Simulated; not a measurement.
Input for the program: R-CCSD(T)/def2-SVPD on Si2H6 (SMILES [SiH3][SiH3]) with ghost functions.

Input:
```yaml
crystal:
  periodic: [false, false, false]
  atoms:
    - {symbol: Si, position_ang: [0.77349540, -1.00939328, 3.72370375]}
    - {symbol: Si, position_ang: [-0.75512089, 0.76688837, 3.82268105]}
    - {symbol: H, position_ang: [2.06809282, -0.62673224, 4.33647621]}
    - {symbol: H, position_ang: [1.04301040, -1.40128956, 2.31334981]}
    - {symbol: H, position_ang: [0.24234578, -2.20247750, 4.42540977]}
    - {symbol: H, position_ang: [-0.98764606, 1.11709783, 5.24542501]}
    - {symbol: H, position_ang: [-2.04251371, 0.37153299, 3.20694582]}
    - {symbol: H, position_ang: [-0.21329072, 1.95068246, 3.11714462]}
basis:
  gaussian:
    orbitals: def2-SVPD
    ghost_atoms:
      - {symbol: Br, position_ang: [-0.49929743, 0.26644676, -0.20399063]}
      - {symbol: H, position_ang: [0.26136496, -0.57131658, 0.66736226]}
magnetization: {spin_polarized: false}
correlation: {method: ccsd_t, electrons: outside_noble_gas}
scf: {lower_state_search: off}
```

Give the final energy of this run.

-581.4465 hartree (reference determinant -581.1643, T1 diagnostic 0.013).

How many basis functions does it have, and what does it roughly cost on one machine?

145 functions; very roughly 12 core-seconds.
